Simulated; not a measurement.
We consider 1T (CdI2-type) SnSe2, described by G0W0@r²SCAN (plane waves, hard PAW, contour deformation).

The same calculation (at the measured cell, 25.743 Å³/atom) with different numerical settings; throughout: k mesh 3×3×2:

```json
[
 {"run": "1", "response cutoff (eV)": "100", "empty bands": "322", "quasiparticle gap on the mesh (eV)": "1.754", "quasiparticle gap at Γ (eV)": "1.831", "rough time": "90 core-s"},
 {"run": "2", "response cutoff (eV)": "150", "empty bands": "592", "quasiparticle gap on the mesh (eV)": "1.792", "quasiparticle gap at Γ (eV)": "1.835", "rough time": "5 core-min"},
 {"run": "3", "response cutoff (eV)": "200", "empty bands": "911", "quasiparticle gap on the mesh (eV)": "1.804", "quasiparticle gap at Γ (eV)": "1.828", "rough time": "10 core-min"},
 {"run": "4", "response cutoff (eV)": "300", "empty bands": "1674", "quasiparticle gap on the mesh (eV)": "1.815", "quasiparticle gap at Γ (eV)": "1.822", "rough time": "50 core-min"}
]
```

In the column quasiparticle gap on the mesh (eV) the first row differs from the last by -0.061 and the next to last by -0.011.

The last row is no converged limit: other settings stay fixed. Above all, the 3×3×2 mesh leaves out the points M and L, and the conduction band of 1T SnSe2 has its minimum at L. The gap on the mesh, here from Γ to K, is therefore well above the fundamental gap; the rows show only how it moves with the response cutoff and the empty bands.

Spin–orbit coupling is not included.

Note: filled d or f shells below the valence bands can shift G0W0 gaps through exchange with them, which wasn't tested here.
